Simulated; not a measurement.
System: silicon atom, Si, charge 0, multiplicity 3.

Quantity: singlet-triplet gap (E(singlet) - E(triplet); the singlet is one closed-shell determinant, which may describe it poorly; each state is the SCF solution reached for its spin; for the singlet the Hartree-Fock reference is unstable and T1 is 0.019), in kcal/mol. Valence correlation only, unless marked. Open shells are spin-unrestricted. No spin-orbit coupling. No relativistic terms. CBS(X,Y): correlation extrapolated as X^-3; Hartree-Fock from the larger set.

| level | program | singlet-triplet gap (kcal/mol) |
|---|---|---|
| HF/aug-cc-pVTZ | unnamed code | 38.1 |
| wB97M-V/def2-TZVPD | unnamed code | 22.6 |

### Question
Estimate the value at CCSD(T)/CBS(aug-cc-pV(T+d)Z,aug-cc-pV(Q+d)Z) as computed with an electronic-structure code.

### Answer
19.1 kcal/mol, so wB97M-V/def2-TZVPD differs from it by 3.5 kcal/mol.
